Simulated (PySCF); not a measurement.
# RPA@PBE/STO-3G run of AlH3O (AlH2(OH))

What is the vertical singlet–triplet gap of AlH3O (AlH2(OH)) at RPA@PBE/STO-3G? The job is set up through a Python script.

The calculation is run with PySCF 2.14.0.

### 1 The structure to begin with

AlH3O: 5 atoms, total charge 0, spin state singlet. SMILES: `[H][Al]([H])[OH]`. Geometry: a GFN2-xTB relaxation, a rough one for these elements and not checked as a minimum.

Bond lengths: Al1–O4 1.636 Å, Al1–H2 1.532 Å, Al1–H3 1.531 Å, O4–H5 0.949 Å. Angles: Al1–O4–H5 179.6°, H2–Al1–O4 120.0°, H3–Al1–O4 120.0°, H2–Al1–H3 120.0°.

### 2 A single-point energy at RPA@PBE/STO-3G

File calc.py:

```python
from pyscf import gto, dft
from pyscf.gw.rpa import RPA

molecule = gto.Mole()
molecule.atom = '''
Al     0.513571     0.852493    -0.206490
H      3.399580     0.788450    -0.418348
H     -0.908996     3.342944    -0.589236
O     -1.049648    -1.738605     0.428325
H     -1.954506    -3.245283     0.785748
'''
molecule.basis = 'sto-3g'
molecule.max_memory = 1860
molecule.unit = 'bohr'
molecule.verbose = 3
molecule.spin = 0
molecule.build()

mf = dft.RKS(molecule)
mf.xc = 'pbe'
mf.conv_tol = 1e-10
mf.grids.level = 5
mf.kernel()
if not mf.converged:
    mf = mf.newton().run(mf.mo_coeff, mf.mo_occ)

rpa = RPA(mf, frozen=6)
rpa.kernel()
e_exx = mf.to_hf().energy_tot(mf.make_rdm1())
energy = e_exx + rpa.e_corr
print('Final energy', energy)
```

Command:

```sh
$ OMP_NUM_THREADS=1 python calc.py
```

Standard output:

```text
converged SCF energy = -315.211854089346
E(RPA) = -314.479443593379  E_corr = -0.154334471872402  E_hf = -314.325109121506
Final energy -314.7158203468042
```

Wall time 2.5 s (1 thread of Arm Neoverse V1, shared host); peak memory 0.19 GiB.

### 3 The triplet at the same level

File job.py:

```python
from pyscf import gto, dft
from pyscf.gw.urpa import URPA

mol = gto.M(
    atom='''
Al     0.513571     0.852493    -0.206490
H      3.399580     0.788450    -0.418348
H     -0.908996     3.342944    -0.589236
O     -1.049648    -1.738605     0.428325
H     -1.954506    -3.245283     0.785748
''',
    unit='bohr',
    basis='sto-3g',
    spin=2,
    verbose=4,
    max_memory=1860,
)

mf = dft.UKS(mol)
mf.xc = 'pbe'
mf.grids.level = 5
mf.conv_tol = 1e-10
mf.kernel()
if not mf.converged:
    mf = mf.newton().run(mf.mo_coeff, mf.mo_occ)

rpa = URPA(mf, frozen=6)
rpa.kernel()
e_exx = mf.to_hf().energy_tot(mf.make_rdm1())
e_final = e_exx + rpa.e_corr
print('E(%s) = %.9f' % ('PBE', e_final))
```

Command:

```sh
$ OMP_NUM_THREADS=1 python job.py
```

Standard output:

```text
PySCF version 2.14.0

[... 67 lines left out ...]
[... the frontier-level lines of each cycle are left out ...]
[... 11 lines left out ...]
[... 11 lines left out ...]
[... 11 lines left out ...]
[... 11 lines left out ...]
[... 5 lines left out ...]

cycle= 12 E= -314.96071093614  delta_E= -3.35e-10  |g|= 5.05e-06  |ddm|= 4.29e-05


cycle= 13 E= -314.960710936165  delta_E= -2.54e-11  |g|= 1.18e-06  |ddm|= 7.84e-06


Extra cycle  E= -314.96071093611  delta_E= 5.47e-11  |g|= 7.34e-06  |ddm|= 1.66e-05
converged SCF energy = -314.96071093611  <S^2> = 2.0007829  2S+1 = 3.0005219

******** <class 'pyscf.gw.urpa.URPA'> ********
nocc = (np.int64(7), np.int64(5)), nmo = (11, 11)
frozen orbitals 6
mem_avail = 1723.36  mem_blk = 0.00  auxlen = 152

******** <class 'pyscf.df.df.DF'> ********
auxbasis = auxmol.basis = {'Al': 'def2-svp-ri', 'H': 'def2-svp-ri', 'O': 'def2-svp-ri'}
Lowest orbital energy difference: ( 1.7565e-02,  3.0941e-02)
E(URPA) = -314.225115429799  E_corr = -0.196562719259177  E_hf = -314.02855271054
E(PBE) = -314.464677271
```

Wall time 4.8 s (1 thread of Arm Neoverse V1, shared host); peak memory 0.19 GiB.

### 4 Summary of results

Level: RPA@PBE/STO-3G, 6 core orbitals frozen.

```
                                        quantity          value
                           singlet: total energy  -314.71582 Eh
  singlet: dipole moment (PBE Kohn–Sham density)         1.54 D
   singlet: HOMO energy (PBE Kohn–Sham orbitals)       -1.40 eV
   singlet: LUMO energy (PBE Kohn–Sham orbitals)        4.59 eV
 singlet: HOMO–LUMO gap (PBE Kohn–Sham orbitals)        5.99 eV
       singlet: RPA correlation energy (valence)     -154.3 mEh
                           triplet: total energy  -314.46468 Eh
  triplet: dipole moment (PBE Kohn–Sham density)         2.81 D
       triplet: RPA correlation energy (valence)     -196.6 mEh
                                   triplet: ⟨S²⟩          2.001
vertical energy of the triplet above the singlet       6.834 eV
```

In words: At this shape the triplet lies 6.83 eV (659 kJ/mol) above the singlet. Mulliken charges (singlet) of the mean-field density run from -0.49 on O4 to +0.77 on Al1; they depend strongly on the basis. Mulliken charges (triplet) of the mean-field density run from -0.32 on O4 to +0.38 on Al1; they depend strongly on the basis.
